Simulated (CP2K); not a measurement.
# BH5O (B(H2O)H3) at PZ81/pcseg-0 (ngrids 4), part 2 of 2

CP2K 2026.2. The steps go on from the part before.

## (3) The distorted shape at the same level

molecule.xyz

```xyz
7

B      0.040599    -0.133426    -0.664602
O      0.109529    -0.135826     1.044775
H     -0.824389    -0.143173     1.282818
H      0.492571     0.730034     1.241108
H      1.246987    -0.093294    -0.971345
H     -0.529817     0.889584    -0.909792
H     -0.433172    -1.122045    -0.944399
```

mol.inp

```
&FORCE_EVAL
  METHOD QS
  &DFT
    BASIS_SET_FILE_NAME ./pcseg_0.basis
    POTENTIAL_FILE_NAME POTENTIAL
    CHARGE 0
    MULTIPLICITY 1
    &QS
      METHOD GAPW
      EPS_DEFAULT 1.0E-10
    &END QS
    &MGRID
      CUTOFF 250
      REL_CUTOFF 40
      NGRIDS 4
    &END MGRID
    &POISSON
      PERIODIC XYZ
      POISSON_SOLVER PERIODIC
    &END POISSON
    &SCF
      SCF_GUESS ATOMIC
      EPS_SCF 5.0E-07
      MAX_SCF 50
      &OT ON
        MINIMIZER DIIS
        PRECONDITIONER FULL_ALL
      &END OT
      &OUTER_SCF
        EPS_SCF 5.0E-07
        MAX_SCF 10
      &END OUTER_SCF
    &END SCF
    &XC
      &XC_FUNCTIONAL
        &LDA_X
        &END LDA_X
        &LDA_C_PZ
        &END LDA_C_PZ
      &END XC_FUNCTIONAL
    &END XC
    &PRINT
      &MOMENTS
        PERIODIC F
        REFERENCE COM
        MAX_MOMENT 1
      &END MOMENTS
      &MO_CUBES
        NLUMO 3
        NHOMO -1
        WRITE_CUBE F
      &END MO_CUBES
      &HIRSHFELD OFF
      &END HIRSHFELD
    &END PRINT
  &END DFT
  &SUBSYS
    &CELL
      ABC [angstrom] 11.1 11 11.3
      PERIODIC XYZ
    &END CELL
    &TOPOLOGY
      COORD_FILE_NAME molecule.xyz
      COORD_FILE_FORMAT XYZ
      &CENTER_COORDINATES
      &END CENTER_COORDINATES
    &END TOPOLOGY
    &KIND B
      BASIS_SET pcseg-0
      POTENTIAL ALL
    &END KIND
    &KIND O
      BASIS_SET pcseg-0
      POTENTIAL ALL
    &END KIND
    &KIND H
      BASIS_SET pcseg-0
      POTENTIAL ALL
    &END KIND
  &END SUBSYS
&END FORCE_EVAL
&GLOBAL
  PROJECT_NAME mol
  RUN_TYPE ENERGY
  PRINT_LEVEL MEDIUM
&END GLOBAL
```

Launch:

```
OMP_NUM_THREADS=1 cp2k.psmp mol.inp > mol.out
```

The log of the run:

```text
CP2K| version string:                                       CP2K version 2026.2
 CP2K| Input file name                                                   mol.inp

 GLOBAL| Basis set file name                                     ./pcseg_0.basis
 GLOBAL| Potential file name                                           POTENTIAL
 GLOBAL| Coordinate file name                                       molecule.xyz
 GLOBAL| Method name                                                        CP2K
 GLOBAL| Project name                                                        mol
 GLOBAL| Run type                                                         ENERGY
 GLOBAL| FFT library                                                       FFTW3
 GLOBAL| Diagonalization library                                       ScaLAPACK
 GLOBAL| Global print level                                               MEDIUM
 GLOBAL| Total number of message passing processes                             1
 GLOBAL| Number of threads for this process                                    1
 GLOBAL| CPU model name                                 Intel(R) Xeon(R) 6975P-C

 CELL| Volume [angstrom^3]:                                          1379.730000
 CELL| Vector a [angstrom]:      11.100     0.000     0.000   |a| =    11.100000
 CELL| Vector b [angstrom]:       0.000    11.000     0.000   |b| =    11.000000
 CELL| Vector c [angstrom]:       0.000     0.000    11.300   |c| =    11.300000
 CELL| Angle (b,c), alpha [degree]:                                    90.000000
 CELL| Angle (a,c), beta  [degree]:                                    90.000000
 CELL| Angle (a,b), gamma [degree]:                                    90.000000
 CELL| Numerically orthorhombic:                                             YES
 CELL| Periodicity                                                           XYZ

 GENERATE|  Preliminary Number of Bonds generated:                             0
 GENERATE|  Achieved consistency in connectivity generation.

 DFT| Spin restricted Kohn-Sham (RKS) calculation                            RKS
 DFT| Multiplicity                                                             1
 DFT| Number of spin states                                                    1
 DFT| Charge                                                                   0
 DFT| Self-interaction correction (SIC)                                       NO
 DFT| Cutoffs: density                                              1.000000E-10
 DFT|          gradient                                             1.000000E-10
 DFT|          tau                                                  1.000000E-10
 DFT|          cutoff_smoothing_range                               0.000000E+00
 DFT| XC density smoothing                                                  NONE
 DFT| XC derivatives                                                          PW

 FUNCTIONAL| LDA_X:
 FUNCTIONAL| {scale=1.000, spin-unpolarized}
 FUNCTIONAL| LDA_C_PZ:
 FUNCTIONAL| {scale=1.000, spin-unpolarized}

 QS| Method:                                                                GAPW
 QS| Density plane wave grid type                        NON-SPHERICAL FULLSPACE
 QS| Number of grid levels:                                                    4
 QS| Density cutoff [a.u.]:                                                125.0
 QS| Multi grid cutoff [a.u.]: 1) grid level                               125.0
 QS|                           2) grid level                                41.7
 QS|                           3) grid level                                13.9
 QS|                           4) grid level                                 4.6
 QS| Grid level progression factor:                                          3.0
 QS| Relative density cutoff [a.u.]:                                        20.0
 QS| Interaction thresholds: eps_pgf_orb:                                1.0E-05
 QS|                         eps_filter_matrix:                          0.0E+00
 QS|                         eps_core_charge:                            1.0E-12
 QS|                         eps_rho_gspace:                             1.0E-10
 QS|                         eps_rho_rspace:                             1.0E-10
 QS|                         eps_gvg_rspace:                             1.0E-05
 QS|                         eps_ppl:                                    1.0E-02
 QS|                         eps_ppnl:                                   1.0E-07
 QS| GAPW|      One center basis from orbital basis primitives
 QS| GAPW|                   eps_fit:                                    1.0E-04
 QS| GAPW|                   eps_iso:                                    1.0E-12
 QS| GAPW|                   eps_svd:                                    1.0E-08
 QS| GAPW|                   eps_cpc:                                    1.0E-10
 QS| GAPW|   atom-r-grid: quadrature:                                     GC_LOG
 QS| GAPW|      atom-s-grid:  max l :                                          2
 QS| GAPW|      max_l_rho0 :                                                   2
 QS| GAPW|      At least one kind is NOT PAW, i.e. it has only soft AO
 QS| GAPW|      The NOT PAW atoms are treated fully GPW

 ATOMIC KIND INFORMATION

  1. Atomic kind: B                                     Number of atoms:       1

     Orbital Basis Set                                                   pcseg-0

[... 152 lines left out ...]
 Number of electrons:                                                         18
 Number of occupied orbitals:                                                  9
 Number of molecular orbitals:                                                 9

 Number of orbital functions:                                                 28
 Number of independent orbital functions:                                     28

 SCF WAVEFUNCTION OPTIMIZATION

  ----------------------------------- OT ---------------------------------------
  Minimizer      : DIIS                : direct inversion
                                         in the iterative subspace
                                         using   7 DIIS vectors
                                         safer DIIS on
  Preconditioner : FULL_ALL            : diagonalization, state selective
  Precond_solver : DEFAULT
  stepsize       :    0.15000000                  energy_gap     :    0.08000000
  eps_taylor     :   0.10000E-15                  max_taylor     :             4
  ----------------------------------- OT ---------------------------------------

  Step     Update method      Time    Convergence         Total energy    Change
  ------------------------------------------------------------------------------
     1 OT DIIS     0.15E+00    0.3     0.40028664       -96.4453612391 -9.64E+01
     2 OT DIIS     0.15E+00    0.3     0.14471563      -100.4327954575 -3.99E+00
     3 OT DIIS     0.15E+00    0.3     0.06749489      -101.0761923828 -6.43E-01
[... 39 lines of this table left out ...]
    43 OT DIIS     0.15E+00    0.3     0.00000039      -101.8813261892 -3.04E-11

  *** SCF run converged in    43 steps ***

  Electronic density on regular grids:        -14.3676704741        3.6323295259
  Core density on regular grids:                5.0000000004      -12.9999999996
  Hard and soft densities (Lebedev):          -18.9269518305      -15.2946235144
  Total Rho_soft + Rho1_hard - Rho1_soft      -17.9999987902
  Total charge density (r-space):             -12.9999987898
  Total Rho_soft + Rho0_soft (g-space):         0.0000012421

  Overlap energy of the core charge distribution:               0.00002465285319
  Self energy of the core charge distribution:                -96.21482783102242
  Core Hamiltonian energy:                                    -10.20182918418637
  Hartree energy:                                              31.41880509096292
  Exchange-correlation energy:                                 -6.34906152135335

  GAPW| Exc from hard and soft atomic rho1:                    -7.16969921647091
  GAPW| local Eh = 1 center integrals:                        -13.36473817996070

  Total energy:                                              -101.88132618917763

  outer SCF iter =    1 RMS gradient =   0.39E-06 energy =       -101.8813261892
  outer SCF loop converged in   1 iterations or   43 steps

 !-----------------------------------------------------------------------------!
                     Mulliken Population Analysis

 #  Atom  Element  Kind  Atomic population                           Net charge
       1     B        1          5.364711                             -0.364711
       2     O        2          8.567126                             -0.567126
       3     H        3          0.567001                              0.432999
       4     H        3          0.563850                              0.436150
       5     H        3          0.981971                              0.018029
       6     H        3          0.991059                              0.008941
       7     H        3          0.964282                              0.035718
 # Total charge                             18.000000                 -0.000000

 !-----------------------------------------------------------------------------!

 ELECTRIC/MAGNETIC MOMENTS
  Reference Point [Bohr]              8.88821187      8.44073396     -1.14825368
  Charges
    Electronic=    -18.00000000    Core=    18.00000000    Total=    -0.00000000
  Dipoles are based on the traditional operator.
  Dipole moment [Debye]
    X= -0.8052927E+00 Y=  0.1569815E+01 Z= -0.1233847E+02  Total=     12.4639762

  Eigenvalues of the occupied subspace spin            1
 ---------------------------------------------
     -18.70604548     -6.36773971     -1.02830656     -0.58531474
      -0.48828383     -0.38645366     -0.34018862     -0.25625482
      -0.23771485
 Fermi Energy [eV] :   -6.468550

  Using OT eigensolver for additional unoccupied orbitals spin            1
  Lowest Eigenvalues of the unoccupied subspace spin            1
 -----------------------------------------------------
 OT| Eigensolver reached convergence in 123 iterations
      -0.03103459      0.06142004      0.08769122

 HOMO - LUMO gap [eV] :    5.624056

 ENERGY| Total FORCE_EVAL ( QS ) energy [hartree]           -101.881326189177628

 MEMORY| Estimated peak process memory [MiB]                                 603

 -------------------------------------------------------------------------------
 ----                             MULTIGRID INFO                            ----
 -------------------------------------------------------------------------------
 count for grid        1:           1601          cutoff [a.u.]          125.00
 count for grid        2:            328          cutoff [a.u.]           41.67
 count for grid        3:            240          cutoff [a.u.]           13.89
 count for grid        4:             27          cutoff [a.u.]            4.63
 total gridlevel count  :           2196

 -------------------------------------------------------------------------------
 -                                                                             -
 -                                T I M I N G                                  -
 -                                                                             -
 -------------------------------------------------------------------------------
 SUBROUTINE                       CALLS  ASD         SELF TIME        TOTAL TIME
                                MAXIMUM       AVERAGE  MAXIMUM  AVERAGE  MAXIMUM
 CP2K                                 1  1.0    0.016    0.016   15.401   15.401
 qs_energies                          1  2.0    0.000    0.000   15.163   15.163
 scf_env_do_scf                       1  3.0    0.000    0.000   14.658   14.658
 scf_env_do_scf_inner_loop           43  4.0    0.003    0.003   14.367   14.367
 qs_ks_update_qs_env                 44  5.0    0.000    0.000   10.791   10.791
 rebuild_ks_matrix                   43  6.0    0.000    0.000   10.789   10.789
 qs_ks_build_kohn_sham_matrix        43  7.0    0.009    0.009   10.789   10.789
 fft_wrap_pw1pw2                    479  9.3    0.004    0.004    7.494    7.494
 fft_wrap_pw1pw2_130                218 10.0    0.294    0.294    7.082    7.082
 qs_rho_update_rho_low               44  5.0    0.001    0.001    3.728    3.728
 calculate_rho_elec                  44  6.0    0.120    0.120    3.721    3.721
 density_rs2pw                       44  7.0    0.002    0.002    3.311    3.311
 fft3d_s                            480 11.2    3.076    3.076    3.090    3.090
 qs_vxc_create                       43  8.0    0.002    0.002    2.815    2.815
 xc_vxc_pw_create                    43  9.0    0.118    0.118    2.813    2.813
 -------------------------------------------------------------------------------

 -------------------------------------------------------------------------------
```

Run time: 17 s. Hardware: 1 thread of Intel Xeon 6975P-C (Granite Rapids), shared host; peak memory 0.58 GiB.

## (4) Outcome

What follows sums up all 2 parts.

At PZ81/pcseg-0 (ngrids 4):

| quantity | value |
| --- | --- |
| first shape: total energy | -101.88382 Eh |
| distorted shape: total energy | -101.88133 Eh |
| energy change with the atoms displaced | 0.068 eV |

With the atoms displaced the energy rises by 0.07 eV (6.5 kJ/mol). The first shape isn't relaxed at this level, so the change isn't measured from a minimum.
